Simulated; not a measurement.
The input, for the program:

```yaml
crystal:
  periodic: [false, false, false]
  atoms:
    - {symbol: Ge, position_ang: [0.000000, 0.000000, 2.097500]}
    - {symbol: Si, position_ang: [0.000000, 0.000000, -0.218800]}
    - {symbol: N, position_ang: [0.000000, 0.000000, -1.878700]}
basis:
  gaussian: {orbitals: cc-pVDZ}
total_charge: 1
magnetization: {spin_polarized: true, initial_magnetization: 4}
correlation: {method: ccsdt_q, electrons: outside_noble_gas}
```

```sh
$ dft run in.yaml --threads 1 --pin off --events-out ev --progress --plain --max-ram 2393MiB
```

Question: Roughly how long does this take on 1 thread of Arm Neoverse V1, shared host, and how much host memory?

Answer: 59 s wall and 0.48 GiB.

```
1114 factors; integrals over basis functions are off by at most 2.0e-7 eV
mean field evaluation 1: about -65796.0884 eV, gradient 3.2e1 eV
mean field evaluation 2: about -65796.0948 eV, gradient 3.2e1 eV
mean field evaluation 4: about -65803.5014 eV, gradient 4.5e0 eV
mean field evaluation 8: about -65804.3194 eV, gradient 7.4e-1 eV
mean field evaluation 16: about -65804.3947 eV, gradient 1.5e-1 eV
mean field evaluation 32: about -65804.4006 eV, gradient 6.1e-6 eV
mean field evaluation 64: about -65804.4006 eV, gradient 1.7e-2 eV
mean field evaluation 96: about -65802.8632 eV, gradient 6.0e0 eV
mean field evaluation 128: about -65803.4178 eV, gradient 3.3e0 eV
mean field evaluation 160: about -65804.2278 eV, gradient 2.5e-1 eV
...
cycle  18  -7.02169769 eV  change    9.4e-6 eV  update   2.0e-5
cycle  19  -7.02169205 eV  change    5.6e-6 eV  update   1.3e-5
cycle  20  -7.02169606 eV  change   -4.0e-6 eV  update   8.7e-6
cycle  21  -7.02170462 eV  change   -8.6e-6 eV  update   6.3e-6
cycle  22  -7.02170849 eV  change   -3.9e-6 eV  update   4.7e-6
cycle  23  -7.02171173 eV  change   -3.2e-6 eV  update   3.7e-6
cycle  24  -7.02171332 eV  change   -1.6e-6 eV  update   2.8e-6
cycle  25  -7.02171324 eV  change    8.1e-8 eV  update   1.9e-6
cycle  26  -7.02171402 eV  change   -7.8e-7 eV  update   1.4e-6
cycle  27  -7.02171461 eV  change   -5.9e-7 eV  update   9.3e-7
perturbative correction -0.02453115 eV, -0.0009015032 hartree
Total energy: -65812.47050324 eV, -2418.5636816992 hartree
```
